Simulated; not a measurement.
A nudged elastic band was laid between two geometries of CH6OSi + H2 (11 atoms, charge 0, multiplicity 1).

Level of theory: RKS BLYP-D4/6-31G* in the program.

```
movable images  : 9
climbing image  : yes
spring          : 5.0 eV/Å²
optimiser       : quadratic models (default)
start path      : through a guess of the saddle point
force threshold : 0.03 eV/Å
iteration limit : 60
end points      : relaxed
```

First end point:

```xyz
11
Properties=species:S:1:pos:R:3
Si -0.491 0.502 -0.055
O -0.121 -0.395 1.317
C -1.066 -0.490 2.398
H -2.021 -0.940 2.066
H -0.621 -1.137 3.170
H -1.275 0.501 2.843
H 0.695 0.386 -0.952
H -0.746 1.946 0.280
H -1.714 -0.029 -0.751
H 2.065 -2.491 2.316
H 1.621 -1.984 1.986
```

Last end point:

```xyz
11
Properties=species:S:1:pos:R:3
Si -0.252 -0.082 -0.576
O 0.499 -0.231 2.396
C -0.713 -0.550 3.107
H -1.418 -1.148 2.495
H -0.511 -1.088 4.054
H -1.191 0.412 3.346
H 1.129 0.472 -0.466
H -1.241 0.759 0.158
H -0.637 -0.102 -2.027
H -0.297 -1.495 -0.085
H 0.957 -1.079 2.214
```

Task: What changes between the two ends?

Result: Bonds broken: Si1–O2, H10–H11. Bonds formed: Si1–H10, O2–H11. CH6OSi + H2 becomes CH4O + H4Si.

Task: Give the energies along the band, and the barrier.

Result: The run converged. The highest image is number 7 of 0 to 10, 2.17 eV above the first end and 1.49 eV above the last; the last end lies 0.68 eV above the first. Neighbouring images differ by up to 1.4 eV, so the band resolves the path poorly. A vibrational analysis at the climbing image gives one clearly imaginary mode, 1226i cm⁻¹: a first-order saddle point. The orbitals stay closed-shell, which can raise the energy where a bond breaks towards radicals; this wasn't checked here.

| image | path coordinate (Å) | energy (eV) | Si1–O2 (Å) | H10–H11 (Å) | Si1–H10 (Å) |
| --- | --- | --- | --- | --- | --- |
| 0 | 0.00 | 0.00 | 1.68 | 0.75 | 4.59 |
| 1 | 0.71 | 0.00 | 1.68 | 0.75 | 4.47 |
| 2 | 1.41 | 0.00 | 1.68 | 0.75 | 4.28 |
| 3 | 2.12 | 0.01 | 1.68 | 0.75 | 4.00 |
| 4 | 2.83 | 0.02 | 1.68 | 0.75 | 3.57 |
| 5 | 3.53 | 0.13 | 1.68 | 0.75 | 2.91 |
| 6 | 4.24 | 0.81 | 1.73 | 0.78 | 2.29 |
| 7 | 4.95 | 2.17 | 1.91 | 1.18 | 1.83 |
| 8 | 6.03 | 1.21 | 2.64 | 1.77 | 1.51 |
| 9 | 7.11 | 0.76 | 3.08 | 2.32 | 1.49 |
| 10 | 8.19 | 0.68 | 3.07 | 2.65 | 1.50 |

Task: What is the geometry of the highest image?

Result: 
```xyz
11
Properties=species:S:1:pos:R:3
Si 0.038 0.053 0.069
O 0.134 -0.489 1.901
C -1.000 -0.509 2.820
H -1.713 -1.301 2.538
H -0.617 -0.682 3.836
H -1.490 0.473 2.765
H 1.249 0.571 -0.638
H -0.653 1.321 0.532
H -0.981 -0.569 -0.835
H 0.828 -1.585 0.251
H 0.529 -1.415 1.377
```

The band took 21 iterations and about 7 core-minutes.

Run time: 6.7 min on 1 thread of Arm Neoverse V1, on a shared host, peak memory 0.12 GiB.
